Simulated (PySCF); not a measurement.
# Level sweep

Borole, C₄H₅B.
SMILES with atom numbers: `[BH:1]1[CH:2]=[CH:3][CH:4]=[CH:5]1` (hydrogens: H6 on B1; H7 on C2; H8 on C3; H9 on C4; H10 on C5)

PySCF, dipoles from the SCF density, polarisabilities from static response with core orbitals frozen. Isolated species at its PBE0-D3(BJ)/def2-SVP geometry, gas phase.

Task: Compare the levels for these properties.

Result: 

```csv
level,μ (D),α (Å³),anisotropy (Å³)
LDA/def2-SVPD,1.101,8.58,4.27
PBE/def2-SVPD,1.078,8.51,4.29
B3LYP/def2-SVPD,1.027,8.40,4.18
PBE0/def2-SVPD,1.044,8.31,4.11
BHandHLYP/def2-SVPD,1.001,8.23,4.05
CAM-B3LYP/def2-SVPD,1.008,8.28,4.08
wB97X-D/def2-SVPD,0.992,8.31,3.99
LC-wPBE/def2-SVPD,0.997,8.06,3.94
HF/def2-SVPD,1.010,8.17,3.96
PBE0/6-31G*,1.055,6.79,5.58
PBE0/def2-SVP,1.013,7.22,4.95
PBE0/6-31+G*,1.038,8.01,4.47
PBE0/aug-cc-pVDZ,1.019,8.56,4.09
PBE0/def2-TZVP,1.038,8.10,4.44
PBE0/def2-TZVPD,1.021,8.53,4.12
```

The anisotropy is √(½[(α1 − α2)² + (α2 − α3)² + (α3 − α1)²]). The dipole runs from 0.99 D (wB97X-D/def2-SVPD) to 1.10 D (LDA/def2-SVPD). No reference polarisability is at hand; against PBE0 in the largest diffuse basis at hand (def2-TZVPD) the other PBE0 rows deviate by 6-31G* -20%, def2-SVP -15%, 6-31+G* -6%, def2-SVPD -3%, aug-cc-pVDZ 0%, def2-TZVP -5%. In one basis (def2-SVPD) the functionals order the polarisability from LC-wPBE (lowest) to LDA (highest), a spread of 6%. With PBE0 the polarisability is 7.37 Å³ without diffuse functions (mean of 6-31G*, def2-SVP and def2-TZVP) and 8.35 Å³ with them (mean of 6-31+G*, def2-SVPD, aug-cc-pVDZ and def2-TZVPD).

Timing: 15 timed runs behind this (inputs of 10 atoms) needed 4.6 to 82 s of wall time each (median 35 s), on one thread (processor not recorded). Of these: TDDFT PBE0/6-31+G*, 4.6 s; TDDFT PBE0/6-31G*, 11 s; TDDFT PBE0/def2-SVP, 21 s; TDDFT LDA/def2-SVPD, 37 s; TDDFT BHandHLYP/def2-SVPD, 58 s; TDDFT CAM-B3LYP/def2-SVPD, 82 s. This isn't a like-for-like benchmark.
